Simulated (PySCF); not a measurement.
Molecule: `CCCNC`, C₄H₁₁N.

Cartesian coordinates in Å; atom numbers follow the order of the lines, from 1:
```xyz
16

C     2.249   -0.933    0.016
C     1.249    0.166   -0.305
C    -0.176   -0.183    0.091
N    -1.104    0.855   -0.284
C    -2.473    0.579    0.061
H     3.272   -0.640   -0.261
H     2.011   -1.861   -0.528
H     2.252   -1.173    1.091
H     1.546    1.098    0.211
H     1.260    0.399   -1.382
H    -0.205   -0.425    1.180
H    -0.477   -1.115   -0.424
H    -0.809    1.741    0.120
H    -2.830   -0.302   -0.499
H    -2.649    0.368    1.140
H    -3.116    1.426   -0.226
```

Geometry PBE0-D3(BJ)/def2-SVP throughout; GIAO in PySCF 2.14.0 with density-fitted response routines, gas phase, one conformer, non-relativistic; equivalent atoms averaged; functional PBE0.

Task: How do the absolute shieldings σ depend on the basis set? (a selection of nuclei; ppm; last column core-seconds on 1 thread of an x86-64 server CPU, shared host)

Result: 
| basis set | functions | C3 | C5 | C2 | C1 | N4 | H11/H12 | H9/H10 | H6/H7/H8 | H13 | core-s |
| --- | --- | --- | --- | --- | --- | --- | --- | --- | --- | --- | --- |
| STO-3G | 36 | 189.1 | 198.0 | 208.6 | 215.2 | 287.1 | 31.43 | 31.68 | 31.90 | 33.91 | 2 |
| 6-31G | 67 | 146.0 | 163.0 | 173.7 | 185.6 | 228.9 | 30.11 | 30.94 | 31.54 | 33.35 | 4.1 |
| pcSseg-0 | 67 | 135.8 | 152.6 | 166.5 | 178.6 | 231.5 | 30.71 | 31.33 | 31.78 | 34.38 | 8 |
| 6-31G* | 92 | 141.3 | 157.6 | 168.8 | 180.7 | 228.6 | 29.57 | 30.45 | 31.01 | 32.56 | 5.6 |
| def2-SVP | 125 | 139.6 | 157.2 | 168.0 | 180.7 | 230.1 | 29.21 | 30.09 | 30.52 | 32.17 | 7.8 |
| cc-pVDZ | 125 | 140.6 | 159.4 | 168.6 | 182.6 | 228.8 | 29.06 | 29.99 | 30.41 | 32.16 | 13 |
| pcSseg-1 | 140 | 126.9 | 145.9 | 156.9 | 170.8 | 219.3 | 29.04 | 29.93 | 30.30 | 31.97 | 19 |
| 6-311+G(2d,p) | 201 | 129.6 | 149.1 | 158.9 | 173.8 | 215.8 | 29.12 | 30.07 | 30.59 | 31.94 | 15 |
| aug-cc-pVDZ | 214 | 139.6 | 158.9 | 167.0 | 182.1 | 224.9 | 28.96 | 29.88 | 30.38 | 31.65 | 30 |
| def2-TZVP | 221 | 128.2 | 148.3 | 158.2 | 173.2 | 218.1 | 29.10 | 30.03 | 30.55 | 31.96 | 18 |
| IGLO-III | 285 | 124.5 | 144.9 | 155.0 | 170.3 | 213.8 | 28.97 | 29.91 | 30.43 | 31.68 | 47 |
| cc-pVTZ | 304 | 129.7 | 149.5 | 159.3 | 174.0 | 218.4 | 28.95 | 29.88 | 30.36 | 31.73 | 47 |

Task: Which nucleus among those listed moves most, in ppm?

Result: N4 (amine nitrogen): from 213.8 ppm with IGLO-III to 287.1 ppm with STO-3G. The smallest spread is 1.61 ppm, at H6/H7/H8. Proton shifts span only some 12 ppm, so a few tenths of a ppm matter as much there as several ppm in carbon.

Task: Taking the largest basis, cc-pVTZ (304 functions), as the yardstick, rank the others by their worst heavy-atom deviation.

Result: def2-TZVP 1.4 ppm (221 functions), 6-311+G(2d,p) 2.5 ppm (201 functions), pcSseg-1 3.5 ppm (140 functions), IGLO-III 5.2 ppm (285 functions), aug-cc-pVDZ 9.9 ppm (214 functions), cc-pVDZ 10.9 ppm (125 functions), 6-31G* 11.7 ppm (92 functions), def2-SVP 11.7 ppm (125 functions), pcSseg-0 13.2 ppm (67 functions), 6-31G 16.3 ppm (67 functions), STO-3G 68.8 ppm (36 functions).

A small basis that lands close on one nucleus may do so by chance; judge by the trend and by all nuclei.
